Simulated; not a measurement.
Someone proposes this structure and relaxes it. Acetylene, multiplicity 3; pre-relaxed with PBE0/def2-TZVP. The geometry shown is the pre-relaxed one.

```xyz
4

C     -0.4725     0.0012    -0.4639
C      0.4725    -0.0013     0.4639
H     -1.5277     0.2509    -0.4274
H      1.5277    -0.2508     0.4275
```
Charge 0, spin multiplicity 3. This trans-bent triplet is an excited state; the ground state of acetylene is a linear singlet.

The numbers are results of frozen-core CCSD(T)/def2-TZVP, unrestricted, not measurements.

Convergence was not reached. Cause: geometry relaxation stalled after 79 steps at max|allowed force component| = 9.13e-2 eV/Å: a line search along the steepest descent rejected every trial down to a displacement of 1.7e-6 Å, where the energy changed by +2.03e-6 eV against the -2.69e-7 eV the forces predict. The energy disagrees with the forces at that scale, which further steps cannot mend.

It made 79 energy evaluations.
